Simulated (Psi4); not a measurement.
# r2SCAN/aug-pcseg-2 (sweep point 3) run of OH− (hydroxide)

Aim: the vertical ionisation energy of OH− (hydroxide) at r2SCAN/aug-pcseg-2 (sweep point 3), from 2 runs. 

Program for the calculation: Psi4 1.11.

## 1. Starting point

The species is OH− (2 atoms), meant as a singlet with charge -1. As SMILES, `[OH-]`. The coordinates come from a PBE0-D4/def2-TZVPD relaxation.

Bond lengths: O1–H2 0.964 Å.

## 2. The energy at r2SCAN/aug-pcseg-2 (sweep point 3)

File calc.py:

```python
import psi4

psi4.set_memory('1600 MB')
psi4.set_num_threads(1)
psi4.core.set_output_file('run.log', False)

m = psi4.geometry("""
-1 1
O      0.411800    -0.131800     0.212500
H     -0.411800     0.131800    -0.212500
symmetry c1
""")

options = {'reference': 'rks', 'puream': True, 'scf_type': 'pk', 'dft_radial_points': 99, 'dft_spherical_points': 590}
psi4.set_options(options)

result, w = psi4.energy('r2scan/aug-pcseg-2', return_wfn=True)
print('E =', round(result, 9))
for k, v in sorted(psi4.core.scalar_variables().items()):
    print(f'{k:45s} {v:18.10f}')
```

Command:

```console
$ python calc.py
```

run.log:

```text
=> Loading Basis Set <=

    Name: AUG-PCSEG-2
    Role: ORBITAL
    Keyword: BASIS

         ---------------------------------------------------------
                                   SCF
                              RKS Reference
                        1 Threads,   1525 MiB Core
         ---------------------------------------------------------

  ==> Geometry <==

    Molecular point group: c1
    Full point group: C_inf_v

    Geometry (in Angstrom), charge = -1, multiplicity = 1:

       Center              X                  Y                   Z               Mass
    ------------   -----------------  -----------------  -----------------  -----------------
         O            0.000000000000     0.000000000000     0.057113674019    15.994914619570
         H           -0.000000000000    -0.000000000000    -0.906435452907     1.007825032230

  Running in c1 symmetry.

  Rotational constants: A = ************  B =     19.15140  C =     19.15140 [cm^-1]
  Rotational constants: A = ************  B = 574144.63699  C = 574144.63699 [MHz]
  Nuclear repulsion =    4.393567039872164

  Charge       = -1
  Multiplicity = 1
  Electrons    = 10
  Nalpha       = 5
  Nbeta        = 5

  ==> Algorithm <==

  SCF Algorithm Type is PK.
  DIIS enabled.
  MOM disabled.
  Fractional occupation disabled.
  Guess Type is SAD.
  Energy threshold   = 1.00e-06
  Density threshold  = 1.00e-06
  Integral threshold = 1.00e-12

  ==> Primary Basis <==

  Basis Set: AUG-PCSEG-2
    Blend: AUG-PCSEG-2
    Number of shells: 23
    Number of basis functions: 69
    Number of Cartesian functions: 80
    Spherical Harmonics?: true
    Max angular momentum: 3

  ==> DFT Potential <==

   => LibXC <=

    Version 7.1.2

   => Composite Functional: R2SCAN <=

    r2SCAN Meta-GGA XC Functional  (0.1021/acs.jpclett.0c02405)

    Deriv               =              1
    GGA                 =           TRUE
    Meta                =           TRUE

    Exchange Hybrid     =          FALSE
    MP2 Hybrid          =          FALSE

   => Exchange Functionals <=

    1.0000   XC_MGGA_X_R2SCAN

   => Correlation Functionals <=

    1.0000   XC_MGGA_C_R2SCAN

   => LibXC Density Thresholds  <==

    XC_MGGA_C_R2SCAN:  1.00E-15
    XC_MGGA_X_R2SCAN:  1.00E-11

   => Molecular Quadrature <=

    Radial Scheme          =       TREUTLER
    Pruning Scheme         =           NONE
    Nuclear Scheme         =       TREUTLER

    Blocking Scheme        =         OCTREE
    BS radius alpha        =              1
    Pruning alpha          =              1
    Radial Points          =             99
    Spherical Points       =            590
    Total Points           =         114710
    Total Blocks           =            915
    Max Points             =            256
    Max Functions          =             69
    Weights Tolerance      =       1.00E-15

  ==> Integral Setup <==

  Using in-core PK algorithm.
   Calculation information:
      Number of atoms:                   2
      Number of AO shells:              23
      Number of primitives:             36
      Number of atomic orbitals:        80
      Number of basis functions:        69

      Integral cutoff                 1.00e-12
      Number of threads:                 1

  Performing in-core PK
  Using 5834640 doubles for integral storage.
  We computed 38226 shell quartets total.
  Whereas there are 38226 unique shell quartets.

  ==> DiskJK: Disk-Based J/K Matrices <==

    J tasked:                  Yes
    K tasked:                   No
    wK tasked:                  No
    Memory [MiB]:              570
    Schwarz Cutoff:          1E-12

  Cached 100.0% of DFT collocation blocks in 0.561 [GiB].

  Minimum eigenvalue in the overlap matrix is 6.2517391276E-04.
  Reciprocal condition number of the overlap matrix is 1.1925969506E-04.
    Using symmetric orthogonalization.

  ==> Pre-Iterations <==

  SCF Guess: Superposition of Atomic Densities via on-the-fly atomic UHF (no occupation information).

   -------------------------
    Irrep   Nso     Nmo
   -------------------------
     A         69      69
   -------------------------
    Total      69      69
   -------------------------

  ==> Iterations <==

                        Total Energy        Delta E     RMS |[F,P]|

   @RKS iter SAD:   -75.34500715924133   -7.53450e+01   0.00000e+00
   @RKS iter   1:   -75.41238386086633   -6.73767e-02   1.38796e-02 DIIS/ADIIS
   @RKS iter   2:   -68.68667427482950    6.72571e+00   3.20970e-02 DIIS/ADIIS
   @RKS iter   3:   -75.76419474341358   -7.07752e+00   2.26392e-03 DIIS/ADIIS
   @RKS iter   4:   -75.77897047188689   -1.47757e-02   2.52686e-03 DIIS/ADIIS
   @RKS iter   5:   -75.79001741273670   -1.10469e-02   9.04747e-04 DIIS/ADIIS
   @RKS iter   6:   -75.79152790503996   -1.51049e-03   1.93559e-04 DIIS/ADIIS
   @RKS iter   7:   -75.79159623582862   -6.83308e-05   3.86418e-05 DIIS
   @RKS iter   8:   -75.79159923405604   -2.99823e-06   3.43147e-06 DIIS
   @RKS iter   9:   -75.79159925723074   -2.31747e-08   3.54684e-08 DIIS
  Energy and wave function converged.

  ==> Post-Iterations <==

   Electrons on quadrature grid:
      Ntotal   =    9.9999998162 ; deviation = -1.838e-07

    Orbital Energies [Eh]
    ---------------------

    Doubly Occupied:

       1A    -18.602619     2A     -0.565486     3A     -0.068302
       4A      0.068948     5A      0.068948

    Virtual:

       6A      0.137477     7A      0.205886     8A      0.219558
       9A      0.219559    10A      0.253633    11A      0.332679
      12A      0.332679    13A      0.345315    14A      0.407813
      15A      0.407813    16A      0.433472    17A      0.490361
      18A      0.495672    19A      0.495672    20A      0.592319
      21A      0.665163    22A      0.665163    23A      0.686958
      24A      0.686958    25A      0.839321    26A      0.839321
      27A      0.864623    28A      0.932502    29A      0.932502
      30A      0.938881    31A      1.005954    32A      1.016385
      33A      1.016385    34A      1.052525    35A      1.052525
      36A      1.179348    37A      1.562355    38A      1.562355
      39A      1.938924    40A      2.044652    41A      2.068682
      42A      2.068682    43A      2.342458    44A      2.342458
      45A      2.607859    46A      2.844071    47A      2.844071
      48A      3.544075    49A      4.103538    50A      4.103538
      51A      4.329456    52A      4.329456    53A      4.349066
      54A      4.530351    55A      4.530351    56A      4.815832
      57A      5.112987    58A      5.112987    59A      5.265443
      60A      5.265443    61A      5.773627    62A      6.611464
      63A      6.611464    64A      6.651438    65A      6.651438
      66A      6.728875    67A      6.728875    68A      7.474759
      69A      7.779117

    Final Occupation by Irrep:
              A
    DOCC [     5 ]
    NA   [     5 ]
    NB   [     5 ]

  @RKS Final Energy:   -75.79159925723074

   => Energetics <=

    Nuclear Repulsion Energy =              4.3935670398721642
    One-Electron Energy =                -116.2968089273269925
    Two-Electron Energy =                  45.1842017991595597
    DFT Exchange-Correlation Energy =      -9.0725591689354843
    Empirical Dispersion Energy =           0.0000000000000000
    VV10 Nonlocal Energy =                  0.0000000000000000
    Total Energy =                        -75.7915992572307431

Computation Completed

Properties will be evaluated at   0.000000,   0.000000,   0.000000 [a0]

Properties computed using the SCF density matrix

 Multipole Moments:

 ------------------------------------------------------------------------------------
     Multipole            Electronic (a.u.)      Nuclear  (a.u.)        Total (a.u.)
 ------------------------------------------------------------------------------------

 L = 1.  Multiply by 2.5417464519 to convert [e a0] to [Debye]
 Dipole X            :         -0.0000000           -0.0000000           -0.0000000
 Dipole Y            :          0.0000000           -0.0000000            0.0000000
 Dipole Z            :          0.4159634           -0.8494811           -0.4335177
 Magnitude           :                                                    0.4335177

 ------------------------------------------------------------------------------------

	total time  =          5 seconds =       0.08 minutes
```

Standard output:

```text
E = -75.791599257
CURRENT ENERGY                                    -75.7915992572
CURRENT REFERENCE ENERGY                          -75.7915992572
DD SOLVATION ENERGY                                 0.0000000000
DFT FUNCTIONAL TOTAL ENERGY                       -75.7915992572
DFT TOTAL ENERGY                                  -75.7915992572
DFT VV10 ENERGY                                     0.0000000000
DFT XC ENERGY                                      -9.0725591689
GRID ELECTRONS ALPHA                                4.9999999081
GRID ELECTRONS BETA                                 4.9999999081
GRID ELECTRONS TOTAL                                9.9999998162
NUCLEAR REPULSION ENERGY                            4.3935670399
ONE-ELECTRON ENERGY                              -116.2968089273
PCM POLARIZATION ENERGY                             0.0000000000
PE ENERGY                                           0.0000000000
SCF ITERATION ENERGY                              -75.7915992572
SCF ITERATIONS                                      9.0000000000
SCF TOTAL ENERGY                                  -75.7915992572
TWO-ELECTRON ENERGY                                45.1842017992
XC GRID RADIAL POINTS                              99.0000000000
XC GRID SPHERICAL POINTS                          590.0000000000
XC GRID TOTAL POINTS                           114710.0000000000
```

Run time: 6.3 s. Hardware: 1 thread of Intel Xeon Platinum 8488C (Sapphire Rapids), shared host; peak memory 0.83 GiB.

(Part 1 of 2 ends here.)
